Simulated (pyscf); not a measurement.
HO–Ti(F)(F)–F + H₂ → H₂O + F–TiH(F)–F, a four-centre exchange (singlet surface; O–Ti, H–H broken, H–O, H–Ti formed). Optimised with ωB97X-D3(BJ)/def2-SVP in PySCF. Energies in kcal/mol from the separated reactants.

Small-basis levels: PySCF, no dispersion term, spherical d functions. AM1 to PM7: differences of heats of formation from MOPAC, which are fitted to 298 K values and so differ in kind from electronic energies by zero-point and thermal terms. GFN2-xTB: tblite. Cost: rough CPU time at the saddle relative to B3LYP/6-31G*+LANL2DZ, from one job on a shared machine.

| level | barrier | reaction energy | cost |
|---|---|---|---|
| HF/STO-3G | 54.7 | +49.8 | 0.05 |
| BP86/6-31G*+LANL2DZ | 39.3 | +42.9 | 2 |
| PBE/6-31G*+LANL2DZ | 37.9 | +43.1 | 2 |
| B3LYP/STO-3G | 38.9 | +65.4 | 0.5 |
| B3LYP/LANL2DZ | 47.1 | +48.6 | 0.9 |
| B3LYP/6-31G*+LANL2DZ | 44.0 | +41.6 | 1 |
| M06-2X/6-31G*+LANL2DZ | 42.3 | +39.4 | 2 |
| B3LYP/6-311+G**+LANL2DZ | 39.3 | +33.4 | 1 |
| PBE/def2-SVP | 30.1 | +39.3 | 2 |
| B3LYP/def2-SVP | 36.0 | +37.6 | 1 |
| GFN2-xTB | [?] | -1.6 | – |
| PM7 | [?] | +67.3 | – |
| ωB97M-D3(BJ)/def2-TZVP | [?] | +32.1 | – |

Task: Complete the blanks.

Result: 
- GFN2-xTB, barrier: 15.2
- PM7, barrier: 61.5
- ωB97M-D3(BJ)/def2-TZVP, barrier: 36.9

Against the last row the barrier runs from -21.7 (GFN2-xTB) to +24.6 kcal/mol (PM7). At BP86/6-31G*+LANL2DZ, PBE/6-31G*+LANL2DZ, B3LYP/STO-3G, B3LYP/LANL2DZ, PBE/def2-SVP, B3LYP/def2-SVP, PM7 this geometry lies under the separated products. That alone doesn't rule out a barrier, since the path leads first to a bound product adduct. All entries are single points on the ωB97X-D3(BJ)/def2-SVP saddle, which need not be the saddle of each level. ωB97M-D3(BJ)/def2-TZVP has limits of its own. On the product side the descent ends in an adduct with a O–Ti contact, 15.3 kcal/mol under the separated species and 17.9 kcal/mol under the saddle at ωB97X-D3(BJ)/def2-TZVP. What is counted as broken (O–Ti) persists as a longer contact in the product adduct; parting that adduct is a step of its own. At the saddle there is also a short H–Ti contact that neither side keeps. This is the saddle that the search found; another between the same sides may lie lower.
